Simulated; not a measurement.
**Molecular dynamics of H₄OSi**

Input file:

```yaml
crystal:
  periodic: [false, false, false]
  atoms:
    - { symbol: Si, position_ang: [0.163977, 0.040049, -0.334512] }
    - { symbol: O, position_ang: [0.674023, 0.194414, 1.506146] }
    - { symbol: H, position_ang: [0.579958, -0.654559, 1.964348] }
    - { symbol: H, position_ang: [1.516678, 0.004759, 0.549759] }
    - { symbol: H, position_ang: [-0.705764, 1.245613, -0.546073] }
    - { symbol: H, position_ang: [-0.808372, -1.111678, -0.321068] }
basis:
  gaussian: { orbitals: def2-SVP }
hamiltonian:
  xc: pbe0
md:
  timestep: 0.5
  n_steps: 200
  ensemble: nve
  temperature: 100.0
  initial_velocities: maxwell_boltzmann
  seed: 3853
```

Launched with:

```bash
$ dft run input.yaml --threads 1 --pin off --max-ram 2048MiB --backend cpu --events-out ev --progress --plain --runs-dir out
```

It starts at the highest image of a converged band. Of that band: Beside the main top the profile has a ripple of under 15 meV (maxima at images 1, 4), which may be a very shallow well or noise. Neighbouring images differ by up to 2.1 eV, so the band resolves the path poorly. A vibrational analysis at the climbing image gives one clearly imaginary mode, 1479i cm⁻¹: a first-order saddle point.

Output, in part (one step line in 7, the closing report, with atoms numbered from 0):

```
md step     0: t =     0.00 fs  T =   100.0 K  F+E_penalty+E_count = -9977.44110233 eV  E_kin = 0.051704 eV  conserved = -9977.38939833 eV  (23 SCF iters)
md step     7: t =     3.50 fs  T =    74.5 K  F+E_penalty+E_count = -9977.42781441 eV  E_kin = 0.038508 eV  conserved = -9977.38930629 eV  (23 SCF iters)
md step    14: t =     7.00 fs  T =    51.7 K  F+E_penalty+E_count = -9977.41586678 eV  E_kin = 0.026715 eV  conserved = -9977.38915138 eV  (23 SCF iters)
md step    21: t =    10.50 fs  T =   154.9 K  F+E_penalty+E_count = -9977.46895112 eV  E_kin = 0.080097 eV  conserved = -9977.38885400 eV  (22 SCF iters)
md step    28: t =    14.00 fs  T =   700.7 K  F+E_penalty+E_count = -9977.75254392 eV  E_kin = 0.362298 eV  conserved = -9977.39024641 eV  (23 SCF iters)
md step    35: t =    17.50 fs  T =  1269.5 K  F+E_penalty+E_count = -9978.04743919 eV  E_kin = 0.656387 eV  conserved = -9977.39105184 eV  (23 SCF iters)
md step    42: t =    21.00 fs  T =  1309.4 K  F+E_penalty+E_count = -9978.06565553 eV  E_kin = 0.676988 eV  conserved = -9977.38866719 eV  (22 SCF iters)
md step    49: t =    24.50 fs  T =  1760.8 K  F+E_penalty+E_count = -9978.30180025 eV  E_kin = 0.910396 eV  conserved = -9977.39140395 eV  (21 SCF iters)
md step    56: t =    28.00 fs  T =  1584.3 K  F+E_penalty+E_count = -9978.21029737 eV  E_kin = 0.819153 eV  conserved = -9977.39114399 eV  (21 SCF iters)
md step    63: t =    31.50 fs  T =  1357.7 K  F+E_penalty+E_count = -9978.09230405 eV  E_kin = 0.702004 eV  conserved = -9977.39029956 eV  (22 SCF iters)
md step    70: t =    35.00 fs  T =  1257.7 K  F+E_penalty+E_count = -9978.03963052 eV  E_kin = 0.650277 eV  conserved = -9977.38935338 eV  (22 SCF iters)
md step    77: t =    38.50 fs  T =  1025.5 K  F+E_penalty+E_count = -9977.91899020 eV  E_kin = 0.530239 eV  conserved = -9977.38875071 eV  (21 SCF iters)
md step    84: t =    42.00 fs  T =  1211.3 K  F+E_penalty+E_count = -9978.01733062 eV  E_kin = 0.626272 eV  conserved = -9977.39105859 eV  (22 SCF iters)
md step    91: t =    45.50 fs  T =  1167.0 K  F+E_penalty+E_count = -9977.99454074 eV  E_kin = 0.603399 eV  conserved = -9977.39114141 eV  (22 SCF iters)
md step    98: t =    49.00 fs  T =   983.6 K  F+E_penalty+E_count = -9977.89843324 eV  E_kin = 0.508555 eV  conserved = -9977.38987865 eV  (21 SCF iters)
md step   105: t =    52.50 fs  T =   924.3 K  F+E_penalty+E_count = -9977.86675138 eV  E_kin = 0.477898 eV  conserved = -9977.38885293 eV  (23 SCF iters)
md step   112: t =    56.00 fs  T =   677.2 K  F+E_penalty+E_count = -9977.73914754 eV  E_kin = 0.350157 eV  conserved = -9977.38899090 eV  (23 SCF iters)
md step   119: t =    59.50 fs  T =   687.1 K  F+E_penalty+E_count = -9977.74658190 eV  E_kin = 0.355263 eV  conserved = -9977.39131842 eV  (23 SCF iters)
md step   126: t =    63.00 fs  T =   576.6 K  F+E_penalty+E_count = -9977.68893693 eV  E_kin = 0.298130 eV  conserved = -9977.39080682 eV  (22 SCF iters)
md step   133: t =    66.50 fs  T =   478.5 K  F+E_penalty+E_count = -9977.63711271 eV  E_kin = 0.247384 eV  conserved = -9977.38972869 eV  (22 SCF iters)
md step   140: t =    70.00 fs  T =   577.9 K  F+E_penalty+E_count = -9977.68831635 eV  E_kin = 0.298798 eV  conserved = -9977.38951824 eV  (22 SCF iters)
md step   147: t =    73.50 fs  T =   656.7 K  F+E_penalty+E_count = -9977.72940376 eV  E_kin = 0.339562 eV  conserved = -9977.38984210 eV  (24 SCF iters)
md step   154: t =    77.00 fs  T =   716.2 K  F+E_penalty+E_count = -9977.76133172 eV  E_kin = 0.370321 eV  conserved = -9977.39101103 eV  (22 SCF iters)
md step   161: t =    80.50 fs  T =   756.6 K  F+E_penalty+E_count = -9977.78177258 eV  E_kin = 0.391195 eV  conserved = -9977.39057764 eV  (22 SCF iters)
md step   168: t =    84.00 fs  T =   617.3 K  F+E_penalty+E_count = -9977.70854928 eV  E_kin = 0.319160 eV  conserved = -9977.38938895 eV  (23 SCF iters)
md step   175: t =    87.50 fs  T =   734.0 K  F+E_penalty+E_count = -9977.76922294 eV  E_kin = 0.379484 eV  conserved = -9977.38973875 eV  (22 SCF iters)
md step   182: t =    91.00 fs  T =   738.5 K  F+E_penalty+E_count = -9977.77199549 eV  E_kin = 0.381847 eV  conserved = -9977.39014847 eV  (22 SCF iters)
md step   189: t =    94.50 fs  T =   738.2 K  F+E_penalty+E_count = -9977.77218755 eV  E_kin = 0.381655 eV  conserved = -9977.39053255 eV  (22 SCF iters)
md step   196: t =    98.00 fs  T =   780.6 K  F+E_penalty+E_count = -9977.79334655 eV  E_kin = 0.403614 eV  conserved = -9977.38973227 eV  (22 SCF iters)
md step   200: t =   100.00 fs  T =   765.2 K  F+E_penalty+E_count = -9977.78575860 eV  E_kin = 0.395626 eV  conserved = -9977.39013263 eV  (22 SCF iters)
Total energy: -9977.78578106 eV, -366.6768642680 hartree
Atom 0 at     0.068752     0.031090    -0.657288 Å, force    -0.092312    -0.034942     0.532038 eV/Å
Atom 1 at     0.860534     0.114083     1.903121 Å, force     0.378601     2.217529     0.973353 eV/Å
Atom 2 at     1.263835    -0.387340     2.642406 Å, force    -0.336602     0.272790    -0.774680 eV/Å
Atom 3 at     0.970273     1.088436     2.189720 Å, force    -0.284208    -2.412172    -0.734118 eV/Å
Atom 4 at    -0.871979     1.180754    -0.269092 Å, force     0.218363     0.282430     0.025917 eV/Å
Atom 5 at    -1.086784    -0.873079    -0.223649 Å, force     0.116158    -0.325636    -0.022510 eV/Å
Dipole moment:     0.254924     0.149807     0.668948 e Å
```

All steps were run. The conserved energy stayed within 0.52 meV per atom of its start (net change -0.12 meV per atom), so the integration is sound. The kinetic energy rose, since the run started high on the potential surface and went downhill. It ends in pieces (H2O + H2Si), so much of that is their flight and rotation, not heat. A run of 0.1 ps of so small a system gives no equilibrium averages. The orbitals stay closed-shell, which can raise the energy where a bond breaks towards radicals; this wasn't checked here.

Between its relaxed ends the band would form O2–H4 and break Si1–H4. These pairs go: O2–H4 1.29 → 1.02 Å, Si1–H4 1.62 → 3.17 Å. In the last frame they stand as after the step (other bonds may differ from the relaxed reactants and products). Also parted: Si1–O2 1.92 → 2.68 Å. It ends as H2O + H2Si. Pairs count as bonded within 1.25 times the sum of covalent radii (0.12 Å more for H–H).

Last frame:

```xyz
6
Properties=species:S:1:pos:R:3
Si 0.069 0.031 -0.657
O 0.861 0.114 1.903
H 1.264 -0.387 2.642
H 0.970 1.088 2.190
H -0.872 1.181 -0.269
H -1.087 -0.873 -0.224
```

Run time: 2.9 min on 1 thread of Arm Neoverse V2, with other jobs on the host, peak memory 0.093 GiB.
